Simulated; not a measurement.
Input file for the program: R-B2PLYP/def2-TZVPPD on SiH4 (SMILES [SiH4]). Files ending in .json are basis or fitting sets from the Basis Set Exchange.

Input:
```yaml
crystal:
  periodic: [false, false, false]
  atoms:
    - {symbol: Si, position_ang: [0.02589752, 0.24184204, 0.17650129]}
    - {symbol: H, position_ang: [1.29876743, -0.01850004, 0.88781787]}
    - {symbol: H, position_ang: [0.35531773, 0.70756122, -1.19357250]}
    - {symbol: H, position_ang: [-0.72857558, 1.30836259, 0.86869554]}
    - {symbol: H, position_ang: [-0.77654015, -0.99446017, 0.08273770]}
basis:
  gaussian:
    orbitals: def2-TZVPPD.json
hamiltonian:
  xc: {name: B2PLYP}
magnetization: {spin_polarized: false}
correlation: {electrons: outside_noble_gas}
scf: {lower_state_search: off}
```

Question: Predict the final total energy.

Answer: -291.7600 hartree.
